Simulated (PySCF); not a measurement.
**UMP2/STO-3G run of CH3O (hydroxymethyl radical)**

Aim: the energy change on altering one bond length of CH3O (hydroxymethyl radical) at UMP2/STO-3G, from 2 runs. 

The calculation is run with PySCF 2.14.0.

8 further runs of the same task are left out: 8 set aside as unsound or not needed.

**1. The molecule**

CH3O has 5 atoms, charge 0, and is taken as a doublet. SMILES: `[CH2]O`. The shape is that of a PBE0-D4/def2-TZVP optimisation. This is one conformer, not always the lowest.

Bond lengths: C1–O2 1.357 Å, C1–H3 1.080 Å, C1–H4 1.084 Å, O2–H5 0.960 Å. Angles: C1–O2–H5 109.6°, O2–C1–H3 113.9°, O2–C1–H4 119.2°, H3–C1–H4 121.2°.

**2. A single-point energy at UMP2/STO-3G**

The input, input.py:

```python
# [CH2]O
from pyscf import gto, scf, mp

molecule = gto.M(
    atom='''
C     -0.618318    -0.592618     0.038172
O      0.509092     1.702076     0.227145
H     -2.598751    -0.503612    -0.446353
H      0.518352    -2.229121    -0.434637
H      2.283734     1.484002     0.537438
''',
    basis='sto-3g',
    verbose=3,
    unit='bohr',
    spin=1,
    max_memory=1860,
)

myscf = scf.UHF(molecule)
myscf.conv_tol = 1e-10
myscf.kernel()
if not myscf.converged:
    myscf = myscf.newton().run(myscf.mo_coeff, myscf.mo_occ)

pt = mp.MP2(myscf, frozen=2).run()
e_tot = pt.e_tot
print(f'total energy: {e_tot:.8f} hartree')
```

The run is started by

```bash
OMP_NUM_THREADS=1 python input.py
```

Log:

```text
converged SCF energy = -112.9125625379  <S^2> = 0.75956127  2S+1 = 2.0095385
E(UMP2) = -112.986693629551  E_corr = -0.0741310916504928
E(SCS-UMP2) = -112.993532763596  E_corr = -0.0809702256958038
total energy: -112.98669363 hartree
```

Run time: 0.72 s. Hardware: 1 thread of Arm Neoverse V1, shared host; peak memory 0.12 GiB.

**3. The distorted shape at the same level**

The input, run.py:

```python
from pyscf import gto, mp

molecule = gto.Mole()
molecule.atom = '''
C     -1.182063    -1.740048    -0.056321
O      0.509092     1.702076     0.227145
H     -3.162496    -1.651042    -0.540847
H     -0.045393    -3.376551    -0.529131
H      2.283734     1.484002     0.537438
'''
molecule.verbose = 4
molecule.unit = 'bohr'
molecule.spin = 1
molecule.max_memory = 1860
molecule.basis = 'sto-3g'
molecule.charge = 0
molecule.build()

hf = molecule.UHF()
hf.conv_tol = 1e-10
hf.kernel()
if not hf.converged:
    hf = hf.newton().run(hf.mo_coeff, hf.mo_occ)

pt = mp.MP2(hf, frozen=2).run()
etot = pt.e_tot
print('Final energy', etot)
```

The run is started by

```bash
OMP_NUM_THREADS=1 python run.py
```

Log:

```text
PySCF version 2.14.0

[INPUT] num. atoms = 5
[INPUT] num. electrons = 17
[INPUT] charge = 0
[INPUT] spin (= nelec alpha-beta = 2S) = 1
[INPUT] symmetry False subgroup None
[INPUT] Mole.unit = bohr
[INPUT] Symbol           X                Y                Z      unit          X                Y                Z       unit  Magmom
[INPUT]  1 C     -0.625520801472  -0.920793747507  -0.029803789696 AA   -1.182063000000  -1.740048000000  -0.056321000000 Bohr   0.0
[INPUT]  2 O      0.269399884662   0.900699830454   0.120199957574 AA    0.509092000000   1.702076000000   0.227145000000 Bohr   0.0
[INPUT]  3 H     -1.673520812826  -0.873693800672  -0.286203906994 AA   -3.162496000000  -1.651042000000  -0.540847000000 Bohr   0.0
[INPUT]  4 H     -0.024020941135  -1.786793840709  -0.280004066791 AA   -0.045393000000  -3.376551000000  -0.529131000000 Bohr   0.0
[INPUT]  5 H      1.208499988603   0.785300039360   0.284399941882 AA    2.283734000000   1.484002000000   0.537438000000 Bohr   0.0

nuclear repulsion = 27.7764843010634
number of shells = 9
number of NR pGTOs = 39
number of NR cGTOs = 13
basis = sto-3g
ecp = {}

[... 97 lines left out ...]
converged SCF energy = -112.734705323178  <S^2> = 0.77318928  2S+1 = 2.0230564
[... 1 line left out ...]
******** <class 'pyscf.mp.ump2.UMP2'> ********
nocc = (np.int64(7), np.int64(6)), nmo = (11, 11)
frozen orbitals 2
E(UMP2) = -112.843047422319  E_corr = -0.108342099141342
E(SCS-UMP2) = -112.85756700486  E_corr = -0.122861681682346
E_corr(same-spin) = -0.00824865840838172
E_corr(oppo-spin) = -0.10009344073296
Final energy -112.84304742231933
```

It took 0.76 s on 1 thread of Arm Neoverse V1, shared host; peak memory 0.12 GiB.

**4. Summary of results**

Level: UMP2/STO-3G, 2 core orbitals frozen.

| quantity | value |
| --- | --- |
| first shape: total energy | -112.98669 Eh |
| first shape: dipole moment (Hartree–Fock density) | 1.41 D |
| first shape: HOMO energy (Hartree–Fock orbitals) (highest over α and β) | -7.24 eV |
| first shape: LUMO energy (Hartree–Fock orbitals) (lowest over α and β) | 9.36 eV |
| first shape: correlation energy (2 core orbitals frozen) | -74.1 mEh |
| first shape: ⟨S²⟩ of the reference determinant | 0.760 |
| distorted shape: total energy | -112.84305 Eh |
| distorted shape: dipole moment (Hartree–Fock density) | 1.55 D |
| distorted shape: HOMO energy (Hartree–Fock orbitals) (highest over α and β) | -8.23 eV |
| distorted shape: LUMO energy (Hartree–Fock orbitals) (lowest over α and β) | 5.79 eV |
| distorted shape: correlation energy (2 core orbitals frozen) | -108.3 mEh |
| distorted shape: ⟨S²⟩ of the reference determinant | 0.773 |
| energy change with the C1–O2 bond stretched from 1.357 to 2.035 Å | 3.909 eV |

With the C1–O2 bond stretched from 1.357 to 2.035 Å the energy rises by 3.91 eV (377 kJ/mol). The first shape isn't relaxed at this level, so the change isn't measured from a minimum. The minimal basis adds a large error of its own. Mulliken charges (distorted shape) of the mean-field density run from -0.24 on O2 to +0.17 on H5; they depend strongly on the basis.
